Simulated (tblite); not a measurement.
C₅H₉N (charge +1 and doublet state).
Numbering: `[CH3:1][CH2:2][N+:3]1[CH:4]=[CH:5][CH2:6]1` (hydrogens: H7, H8, H9 on C1; H10, H11 on C2; H12 on C4; H13 on C5; H14, H15 on C6)

The geometry is computed with GFN2-xTB (gas phase). This method treats the open shell by occupation alone, without spin polarisation.

Q: Give the optimised bond lengths and angles.

A: 
```json
{"bond": "C1–C2", "length (Å)": "1.515", "order": "single"}
{"bond": "C2–N3", "length (Å)": "1.406", "order": "single"}
{"bond": "N3–C4", "length (Å)": "1.343", "order": "single"}
{"bond": "C4=C5", "length (Å)": "1.382", "order": "double"}
{"bond": "C5–C6", "length (Å)": "1.506", "order": "single"}
{"bond": "N3–C6", "length (Å)": "1.474", "order": "single"}
{"bond": "C1–H7, C1–H8, C1–H9", "length (Å)": "1.087", "order": "single"}
{"bond": "C2–H10, C2–H11", "length (Å)": "1.103", "order": "single"}
{"bond": "C4–H12", "length (Å)": "1.074", "order": "single"}
{"bond": "C5–H13", "length (Å)": "1.070", "order": "single"}
{"bond": "C6–H14, C6–H15", "length (Å)": "1.091", "order": "single"}
```

Bonds in one row agree within 0.01 Å and their mean is given. Orders are formal, as drawn. A selection of angles:
```json
{"angle": "C2–C1–H7", "degrees": "111.2"}
{"angle": "C2–C1–H8", "degrees": "109.7"}
{"angle": "H7–C1–H8", "degrees": "108.1"}
{"angle": "H7–C1–H9", "degrees": "108.6"}
{"angle": "C1–C2–N3", "degrees": "113.2"}
{"angle": "C1–C2–H10", "degrees": "110.5"}
{"angle": "N3–C2–H10", "degrees": "108.6"}
{"angle": "N3–C2–H11", "degrees": "108.5"}
{"angle": "H10–C2–H11", "degrees": "104.7"}
{"angle": "C2–N3–C4", "degrees": "135.6"}
{"angle": "C2–N3–C6", "degrees": "132.3"}
{"angle": "C4–N3–C6", "degrees": "92.1"}
{"angle": "N3–C4–C5", "degrees": "94.4"}
{"angle": "N3–C4–H12", "degrees": "128.9"}
{"angle": "C5–C4–H12", "degrees": "136.7"}
{"angle": "C4–C5–C6", "degrees": "89.2"}
{"angle": "C4–C5–H13", "degrees": "136.5"}
{"angle": "C6–C5–H13", "degrees": "134.3"}
{"angle": "C5–C6–H14", "degrees": "116.3"}
{"angle": "N3–C6–C5", "degrees": "84.3"}
{"angle": "N3–C6–H14", "degrees": "114.3"}
{"angle": "H14–C6–H15", "degrees": "109.9"}
```

Dihedral angles: C1–C2–N3–C4 -3° (synperiplanar); C2–N3–C4–C5 179° (antiperiplanar); N3–C4–C5–C6 0° (synperiplanar); C4–C5–C6–N3 0° (synperiplanar); C2–N3–C6–C5 -179° (antiperiplanar). The mirror-image conformer, all signs reversed, is as good.

C4 (carbon bonded to C, N and H) is planar (angles 136.7°, 128.9° and 94.4°, sum 360.0°, 0.00 Å off the plane of its three neighbours). The C–N distances run from 1.343 Å (N3–C4, drawn single in one of several resonance forms) to 1.474 Å (N3–C6, drawn single), a spread of 0.131 Å. The C–C distances run from 1.382 Å (C4=C5, drawn double in one of several resonance forms) to 1.515 Å (C1–C2, drawn single), a spread of 0.133 Å. The 4-membered ring N3–C4–C5–C6 has internal angles of 84.3° to 94.4° (sum 360°, against 360° for a flat polygon); it is planar, 0.00 Å rms from its mean plane, widest ring torsion 0°. C5 (carbon bonded to 2 C and H) is planar (angles 136.5°, 134.3° and 89.2°, sum 360.0°, 0.00 Å off the plane of its three neighbours). Of the pairs four or more bonds apart, C1···H12 is among the closest relative to their van der Waals radii: 2.93 Å, 101 % of the sum of Bondi's values. N3 (nitrogen bonded to 3 C) is planar (angles 135.6°, 132.3° and 92.1°, sum 360.0°, 0.00 Å off the plane of its three neighbours).

Point group: near Cs, missed by 0.13 Å at most; the miss may be what the optimiser left on a soft mode. Its GFN2-xTB frequencies are all real (lowest 75 cm⁻¹). 3 starts were optimised and ended at 0.00, 0.78 and 0.86 kcal/mol (GFN2-xTB); the lowest of these is shown.

Wall times with 15 atoms in the input: GFN2-xTB harmonic vibrations run, 0.34 s; GFN2-xTB geometry optimisation, 0.38 s. They ran on one thread of Arm Neoverse V1. Each time covers all that its run computed. The hosts were shared, so the times are rough.
